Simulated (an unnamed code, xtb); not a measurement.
# Two structures of CH3MgNa

Structure a is a singlet given by its coordinates and structure b is `[CH3][Mg][Na]`, a singlet. Both are isolated molecules in the gas phase, relaxed with PBE0-D4/def2-TZVP.

a (Å):

```xyz
6

C     0.1843   -0.7841    0.2356
Mg    0.2112    0.8043   -1.4553
Na    2.3148    0.3150    0.4642
H    -0.7755   -0.3051    0.5057
H     0.4020   -1.4463    1.0924
H    -0.0504   -1.4830   -0.5890
```

Close contacts (Å): C1–Mg2 2.32, C1–Na3 2.41, Mg2–Na3 2.89, C1–H4 1.11, C1–H5 1.10, C1–H6 1.11, Mg2–H4 2.46, Mg2–H6 2.46.

b (Å):

```yaml
atoms:
  - { symbol: C, position_ang: [-0.8753, 2.4449, -0.3723] }
  - { symbol: Mg, position_ang: [0.7900, 3.1215, -1.4818] }
  - { symbol: Na, position_ang: [3.1748, 4.0879, -3.0676] }
  - { symbol: H, position_ang: [-1.2831, 3.2331, 0.2719] }
  - { symbol: H, position_ang: [-0.6155, 1.6008, 0.2779] }
  - { symbol: H, position_ang: [-1.6904, 2.1091, -1.0246] }
```

Energies in hartree; the thermal terms are from PBE0-D4/def2-TZVP harmonic frequencies (ideal gas, rigid rotor, one conformer each, 298.15 K, 1 atm) and include the zero-point energy:

```
                                a           b
E, CCSD(T)/def2-TZVPP  −401.655469  −401.678203
    zero-point energy     0.032636     0.034231
         H(298 K) − E     0.039573     0.040841
         G(298 K) − E     0.003624     0.006632
```

Problem. Work out ΔE, ΔE₀, ΔH and ΔG for a → b in kcal/mol (1 Eh = 627.51 kcal/mol) and the equilibrium ratio [b]/[a].

Solution. 1. ΔE = −401.678203 − (−401.655469) = −0.022734 Eh = −14.27 kcal/mol.
2. ΔE₀ = ΔE + ΔZPE = −0.022734 + (+0.001595) Eh = −13.26 kcal/mol.
3. ΔH = ΔE + (+0.001268) Eh = −13.47 kcal/mol.
4. ΔG = ΔE + (+0.003008) Eh = −12.38 kcal/mol, so ΔS = (ΔH − ΔG)/T = −15.3 J/(mol K).
5. kT = 0.9442 mEh, so K = [b]/[a] = exp(−ΔG/kT) = exp(+20.89) ≈ 1.2 × 10^9.

Structure b is favoured at this temperature. An error of 1 kcal/mol in ΔG would change K by a factor of 5.4. Mirror images and further conformers aren't counted.

Other levels gave ΔE = −13.3 (GFN2-xTB); −15.9 (HF/STO-3G, GFN2-xTB geometries); −18.1 (r2SCAN-D4/def2-SVP, GFN2-xTB geometries); −16.6 (PBE0-D4/def2-TZVP); −19.9 (HF/def2-TZVPP); −15.0 (MP2/def2-TZVPP) kcal/mol. The correlated steps freeze 3 core orbitals; the last core shell of Mg and Na is correlated, in a basis made for valence electrons. Programs: unnamed code, xtb 6.7.1.

Wall time of the runs with 6 atoms in the input: unnamed code (10 runs), 0.08 to 43 s each. They ran on 2 threads of Arm Neoverse V1. The hosts were shared, and the unnamed code was a development build.
